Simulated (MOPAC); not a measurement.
**C3H3N3 (1,3,5-triazine): MNDOD**

We compute a geometry optimisation of C3H3N3 (1,3,5-triazine). 

The calculation is run with MOPAC 23.2.5.

12 further runs of the same task are left out: 12 set aside as unsound or not needed.

**1. The molecule**

The species is C3H3N3 (9 atoms), meant as a singlet with charge 0. SMILES: `c1ncncn1`. All atoms were displaced at random from a relaxed shape. The run starts from this shape.

Bond lengths: C1–N2 1.329 Å, N2–C3 1.309 Å, C3–N4 1.318 Å, N4–C5 1.327 Å, C1–N6 1.312 Å, C5–N6 1.321 Å, C1–H7 1.079 Å, C3–H8 1.078 Å, C5–H9 1.082 Å. Some angles: C1–N2–C3 115.5°, N2–C1–N6 125.3°, N2–C3–N4 124.0°, C3–N4–C5 116.0°, N4–C5–N6 124.4°, C1–N6–C5 114.7°, N2–C1–H7 116.6°, N6–C1–H7 118.1°, N2–C3–H8 117.4°, N4–C3–H8 118.5°.

**2. A geometry optimisation at MNDOD**

The input, run.mop:

```
MNDOD DISP GNORM=0.01 CYCLES=300 CHARGE=0 GRADIENTS PRECISE AUX(PRECISION=6) T=10M THREADS=1
C3H3N3 optimise

C      0.976821     0.350957    -0.733600
N      0.558962    -0.907988    -0.807502
C     -0.454732    -1.212300    -0.037404
N     -1.039979    -0.361576     0.782403
C     -0.558994     0.875326     0.776508
N      0.473850     1.271234     0.054395
H      1.795536     0.626656    -1.379629
H     -0.801960    -2.232319    -0.054961
H     -1.016799     1.597617     1.439709
```

Command:

```
$ mopac run.mop
```

run.out:

```text
MOPAC v23.2.5
MNDOD CALCULATION RESULTS

 *  MNDOD      - The MNDOD Hamiltonian to be used
 *
 *
 *
 *                 CHARGE ON SYSTEM = 0
 *
 *
 *
 *  PRECISE    - TIGHTER CRITERIA TO BE USED
 *  THREADS=1  - MULTI-THREADING NOT USED
 *  CYCLES=    - DO A MAXIMUM OF 300 STEPS
 *  GNORM      - EXIT WHEN GRADIENT NORM DROPS BELOW 0.010
 *  AUX        - OUTPUT AUXILIARY INFORMATION
 *  GRADIENTS  - ALL GRADIENTS TO BE PRINTED
 *  DISP       - PRINT DISPERSION AND HYDROGEN BOND ENERGIES
MNDOD DISP GNORM=0.01 CYCLES=300 CHARGE=0 GRADIENTS PRECISE AUX(PRECISION=6) T=10M THREADS=1
 C3H3N3 optimise

   ATOM   CHEMICAL          X               Y               Z
  NUMBER   SYMBOL      (ANGSTROMS)     (ANGSTROMS)     (ANGSTROMS)

     1       C          0.97682100  *   0.35095700  *  -0.73360000  *
     2       N          0.55896200  *  -0.90798800  *  -0.80750200  *
     3       C         -0.45473200  *  -1.21230000  *  -0.03740400  *
     4       N         -1.03997900  *  -0.36157600  *   0.78240300  *
     5       C         -0.55899400  *   0.87532600  *   0.77650800  *
     6       N          0.47385000  *   1.27123400  *   0.05439500  *
     7       H          1.79553600  *   0.62665600  *  -1.37962900  *
     8       H         -0.80196000  *  -2.23231900  *  -0.05496100  *
     9       H         -1.01679900  *   1.59761700  *   1.43970900  *

          CARTESIAN COORDINATES

    NO.       ATOM           X           Y           Z

     1         C          0.9768      0.3510     -0.7336
     2         N          0.5590     -0.9080     -0.8075
     3         C         -0.4547     -1.2123     -0.0374
     4         N         -1.0400     -0.3616      0.7824
     5         C         -0.5590      0.8753      0.7765
     6         N          0.4739      1.2712      0.0544
     7         H          1.7955      0.6267     -1.3796
     8         H         -0.8020     -2.2323     -0.0550
     9         H         -1.0168      1.5976      1.4397

           Empirical Formula: C3 H3 N3  =     9 atoms

      MOLECULAR POINT GROUP   :   Cs

      RHF CALCULATION, NO. OF DOUBLY OCCUPIED LEVELS = 15

          Geometry optimization using EF

          DIAGONAL MATRIX USED AS START HESSIAN

 CYCLE:     1 TIME:   0.008 TIME LEFT: 10.00M  GRAD.:   180.978 HEAT:  50.39414
 CYCLE:     2 TIME:   0.000 TIME LEFT: 10.00M  GRAD.:   105.471 HEAT:  43.59488
 CYCLE:     3 TIME:   0.008 TIME LEFT: 10.00M  GRAD.:    92.485 HEAT:  42.14396
 CYCLE:     4 TIME:   0.000 TIME LEFT: 10.00M  GRAD.:    59.818 HEAT:  40.73906
 CYCLE:     5 TIME:   0.000 TIME LEFT: 10.00M  GRAD.:    32.324 HEAT:  40.31358
 CYCLE:     6 TIME:   0.008 TIME LEFT: 10.00M  GRAD.:    21.130 HEAT:  40.15560
 CYCLE:     7 TIME:   0.000 TIME LEFT: 10.00M  GRAD.:    11.297 HEAT:  40.09398
 CYCLE:     8 TIME:   0.008 TIME LEFT: 10.00M  GRAD.:    10.078 HEAT:  40.07728
 CYCLE:     9 TIME:   0.000 TIME LEFT: 10.00M  GRAD.:     6.604 HEAT:  40.05765
 CYCLE:    10 TIME:   0.000 TIME LEFT: 10.00M  GRAD.:     3.286 HEAT:  40.04764
 CYCLE:    11 TIME:   0.000 TIME LEFT: 10.00M  GRAD.:     3.687 HEAT:  40.03931
 CYCLE:    12 TIME:   0.008 TIME LEFT: 10.00M  GRAD.:     5.063 HEAT:  40.03400
 CYCLE:    13 TIME:   0.000 TIME LEFT: 10.00M  GRAD.:     6.014 HEAT:  40.02876
 CYCLE:    14 TIME:   0.000 TIME LEFT: 10.00M  GRAD.:     2.847 HEAT:  40.01904
 CYCLE:    15 TIME:   0.008 TIME LEFT: 10.00M  GRAD.:     4.802 HEAT:  40.02055
 CYCLE:    16 TIME:   0.000 TIME LEFT: 10.00M  GRAD.:     0.821 HEAT:  40.01406
 CYCLE:    17 TIME:   0.000 TIME LEFT: 10.00M  GRAD.:     0.788 HEAT:  40.01341
 CYCLE:    18 TIME:   0.000 TIME LEFT: 10.00M  GRAD.:     0.720 HEAT:  40.01308
 CYCLE:    19 TIME:   0.008 TIME LEFT: 10.00M  GRAD.:     0.196 HEAT:  40.01291
 CYCLE:    20 TIME:   0.000 TIME LEFT: 10.00M  GRAD.:     0.070 HEAT:  40.01289
 CYCLE:    21 TIME:   0.000 TIME LEFT: 10.00M  GRAD.:     0.053 HEAT:  40.01288
 CYCLE:    22 TIME:   0.000 TIME LEFT: 10.00M  GRAD.:     0.038 HEAT:  40.01288
 CYCLE:    23 TIME:   0.000 TIME LEFT: 10.00M  GRAD.:     0.024 HEAT:  40.01288
 CYCLE:    24 TIME:   0.008 TIME LEFT: 10.00M  GRAD.:     0.019 HEAT:  40.01288
 CYCLE:    25 TIME:   0.000 TIME LEFT: 10.00M  GRAD.:     0.010 HEAT:  40.01288

     GRADIENT =  0.00954 IS LESS THAN CUTOFF =  0.01000

 -------------------------------------------------------------------------------
 MNDOD DISP GNORM=0.01 CYCLES=300 CHARGE=0 GRADIENTS PRECISE AUX(PRECISION=6) T=10M THREADS=1
 C3H3N3 optimise

     GEOMETRY OPTIMISED USING EIGENVECTOR FOLLOWING (EF).
     SCF FIELD WAS ACHIEVED

                              MNDOD CALCULATION

          FINAL HEAT OF FORMATION =         40.01288 KCAL/MOL =     167.41387 KJ/MOL

          TOTAL ENERGY            =     -24142.40593 KCAL/MOL = ELECTRONIC ENERGY + CORE-CORE REPULSION
          ENERGY OF ATOMS         =      24182.41880 KCAL/MOL
                              SUM =         40.01288 KCAL/MOL
          DISPERSION ENERGY       =          0.00000 KCAL/MOL
                              SUM =         40.01288 KCAL/MOL = FINAL HEAT OF FORMATION

          TOTAL ENERGY            =      -1046.89328 EV
          ELECTRONIC ENERGY       =      -3526.99762 EV
          CORE-CORE REPULSION     =       2480.10434 EV
          COSMO AREA              =        108.18 SQUARE ANGSTROMS
          COSMO VOLUME            =         95.13 CUBIC ANGSTROMS

          GRADIENT NORM           =          0.00954          =       0.00318 PER ATOM
          IONIZATION POTENTIAL    =         11.450813 EV
          HOMO LUMO ENERGIES (EV) =        -11.451 -0.542
          NO. OF FILLED LEVELS    =         15
          MOLECULAR WEIGHT        =         81.0768         POINT GROUP:  D3h

          MOLECULAR DIMENSIONS (Angstroms)

            Atom       Atom       Distance
            H     8    H     7     4.21021
            H     9    N     2     3.80976
            H     8    N     6     0.00008

          SCF CALCULATIONS        =         34

          WALL-CLOCK TIME         =      0.062 SECONDS
          COMPUTATION TIME        =      0.064 SECONDS

       FINAL  POINT  AND  DERIVATIVES

   PARAMETER     ATOM    TYPE            VALUE        GRADIENT
      1          1  C    CARTESIAN X     1.019536     -0.001943  KCAL/ANGSTROM
      2          1  C    CARTESIAN Y     0.357406      0.000318  KCAL/ANGSTROM
      3          1  C    CARTESIAN Z    -0.766775      0.001710  KCAL/ANGSTROM
      4          2  N    CARTESIAN X     0.579301     -0.000715  KCAL/ANGSTROM
      5          2  N    CARTESIAN Y    -0.924154     -0.002626  KCAL/ANGSTROM
      6          2  N    CARTESIAN Z    -0.831273     -0.000205  KCAL/ANGSTROM
      7          3  C    CARTESIAN X    -0.467035     -0.001819  KCAL/ANGSTROM
      8          3  C    CARTESIAN Y    -1.248787     -0.000375  KCAL/ANGSTROM
      9          3  C    CARTESIAN Z    -0.031177     -0.002443  KCAL/ANGSTROM
     10          4  N    CARTESIAN X    -1.069408      0.001945  KCAL/ANGSTROM
     11          4  N    CARTESIAN Y    -0.365881      0.000917  KCAL/ANGSTROM
     12          4  N    CARTESIAN Z     0.804276     -0.000080  KCAL/ANGSTROM
     13          5  C    CARTESIAN X    -0.574185      0.001092  KCAL/ANGSTROM
     14          5  C    CARTESIAN Y     0.897058      0.000455  KCAL/ANGSTROM
     15          5  C    CARTESIAN Z     0.814248     -0.001395  KCAL/ANGSTROM
     16          6  N    CARTESIAN X     0.468422      0.001322  KCAL/ANGSTROM
     17          6  N    CARTESIAN Y     1.295728      0.005673  KCAL/ANGSTROM
     18          6  N    CARTESIAN Z     0.043280     -0.002552  KCAL/ANGSTROM
     19          7  H    CARTESIAN X     1.865096      0.000579  KCAL/ANGSTROM
     20          7  H    CARTESIAN Y     0.650161      0.000067  KCAL/ANGSTROM
     21          7  H    CARTESIAN Z    -1.402662      0.001827  KCAL/ANGSTROM
     22          8  H    CARTESIAN X    -0.845679     -0.000294  KCAL/ANGSTROM
     23          8  H    CARTESIAN Y    -2.278716     -0.001743  KCAL/ANGSTROM
     24          8  H    CARTESIAN Z    -0.061307      0.001476  KCAL/ANGSTROM
     25          9  H    CARTESIAN X    -1.041062     -0.000166  KCAL/ANGSTROM
     26          9  H    CARTESIAN Y     1.634192     -0.002685  KCAL/ANGSTROM
     27          9  H    CARTESIAN Z     1.480348      0.001663  KCAL/ANGSTROM

   ATOM   CHEMICAL          X               Y               Z
  NUMBER   SYMBOL      (ANGSTROMS)     (ANGSTROMS)     (ANGSTROMS)

     1       C          1.01953590  *   0.35740562  *  -0.76677514  *
     2       N          0.57930122  *  -0.92415439  *  -0.83127350  *
     3       C         -0.46703548  *  -1.24878695  *  -0.03117746  *
     4       N         -1.06940795  *  -0.36588142  *   0.80427560  *
     5       C         -0.57418512  *   0.89705787  *   0.81424843  *
     6       N          0.46842211  *   1.29572761  *   0.04327986  *
     7       H          1.86509608  *   0.65016064  *  -1.40266249  *
     8       H         -0.84567904  *  -2.27871646  *  -0.06130651  *
     9       H         -1.04106209  *   1.63419171  *   1.48034817  *

                             CARTESIAN COORDINATES

   1    C        1.019535896     0.357405620    -0.766775136
   2    N        0.579301218    -0.924154395    -0.831273497
   3    C       -0.467035479    -1.248786948    -0.031177460
   4    N       -1.069407953    -0.365881423     0.804275604
   5    C       -0.574185124     0.897057871     0.814248432
   6    N        0.468422110     1.295727608     0.043279857
   7    H        1.865096083     0.650160641    -1.402662489
   8    H       -0.845679043    -2.278716461    -0.061306506
   9    H       -1.041062087     1.634191714     1.480348173

           Empirical Formula: C3 H3 N3  =     9 atoms

      MOLECULAR POINT GROUP   :   D3h

                  EIGENVALUES
 -43.28930 -35.14608 -35.14599 -26.13663 -26.13657 -19.47840 -19.13973 -15.56269
 -15.40246 -15.33767 -15.33762 -11.87057 -11.87056 -11.45087 -11.45081  -0.54161
  -0.54161   2.23304   3.13342   3.14324   3.14325   3.77548   3.77552   4.84392
   5.76694   5.76699   7.11538

              NET ATOMIC CHARGES AND DIPOLE CONTRIBUTIONS

  ATOM NO.   TYPE          CHARGE      No. of ELECS.   s-Pop       p-Pop
    1          C           0.182576        3.8174     1.25236     2.56506
    2          N          -0.308941        5.3089     1.72895     3.57999
    3          C           0.182581        3.8174     1.25236     2.56506
    4          N          -0.308946        5.3089     1.72895     3.58000
    5          C           0.182578        3.8174     1.25236     2.56506
    6          N          -0.308935        5.3089     1.72895     3.57998
    7          H           0.126361        0.8736     0.87364
    8          H           0.126364        0.8736     0.87364
    9          H           0.126362        0.8736     0.87364
 DIPOLE           X         Y         Z       TOTAL
 POINT-CHG.     0.000    -0.000     0.000     0.000
 HYBRID        -0.000    -0.000    -0.000     0.000
 SUM            0.000    -0.000     0.000     0.000

          ATOMIC ORBITAL ELECTRON POPULATIONS

     Atom    s        px        py        pz
    1  C   1.25236   0.88598   0.83253   0.84655
    2  N   1.72895   1.15233   1.17708   1.25059
    3  C   1.25236   0.82371   0.93875   0.80260
    4  N   1.72895   1.30653   1.03505   1.23841
    5  C   1.25236   0.83184   0.88239   0.85083
    6  N   1.72895   1.12917   1.33761   1.11321
    7  H   0.87364
    8  H   0.87364
    9  H   0.87364

 *                    *
 * JOB ENDED NORMALLY *
 *                    *

 TOTAL JOB TIME:             0.06 SECONDS

 == MOPAC DONE ==
```

Run time: 0.08 s. Hardware: 1 thread of Arm Neoverse V1, shared host.

The path in brief:

```
step  energy from the first frame kept (eV)  largest force (eV/Å)
   0                                 0.0000                3.2643
   1                                -0.2948                1.9944
   2                                -0.3578                1.9708
   3                                -0.4187                1.4133
   4                                -0.4371                0.7224
   5                                -0.4440                0.5578
   6                                -0.4467                0.3478
   7                                -0.4474                0.2041
   8                                -0.4482                0.1426
   9                                -0.4487                0.0731
  10                                -0.4490                0.0784
  11                                -0.4493                0.1309
  12                                -0.4495                0.1092
  13                                -0.4499                0.0648
  14                                -0.4498                0.1133
  15                                -0.4501                0.0160
  16                                -0.4502                0.0165
  17                                -0.4502                0.0161
  18                                -0.4502                0.0039
  19                                -0.4502                0.0019
  20                                -0.4502                0.0014
  21                                -0.4502                0.0008
  22                                -0.4502                0.0006
  23                                -0.4502                0.0004
  24                                -0.4502                0.0003
```

After the run. Bond lengths: C1–N2 1.357 Å, N2–C3 1.357 Å, C3–N4 1.357 Å, N4–C5 1.357 Å, C1–N6 1.357 Å, C5–N6 1.357 Å, C1–H7 1.098 Å, C3–H8 1.098 Å, C5–H9 1.098 Å. Some angles: C1–N2–C3 116.6°, N2–C1–N6 123.4°, N2–C3–N4 123.4°, C3–N4–C5 116.6°, N4–C5–N6 123.4°, C1–N6–C5 116.6°, N2–C1–H7 118.3°, N6–C1–H7 118.3°, N2–C3–H8 118.3°, N4–C3–H8 118.3°.

**3. Results**

Level: MNDOD.

| quantity | value |
| --- | --- |
| total energy at the end | -38.47262 Eh |
| dipole moment | 0.00 D |
| HOMO energy | -11.45 eV |
| LUMO energy | -0.54 eV |
| HOMO–LUMO gap | 10.91 eV |
| heat of formation | 40.0 kcal/mol |

What this shows: At the final geometry: Bond lengths: C1–N2 1.357 Å, N2–C3 1.357 Å, C3–N4 1.357 Å, N4–C5 1.357 Å, C1–N6 1.357 Å, C5–N6 1.357 Å, C1–H7 1.098 Å, C3–H8 1.098 Å, C5–H9 1.098 Å. Some angles: C1–N2–C3 116.6°, N2–C1–N6 123.4°, N2–C3–N4 123.4°, C3–N4–C5 116.6°, N4–C5–N6 123.4°, C1–N6–C5 116.6°, N2–C1–H7 118.3°, N6–C1–H7 118.3°, N2–C3–H8 118.3°, N4–C3–H8 118.3°. The optimisation took 24 steps and changed the energy by -0.450 eV.
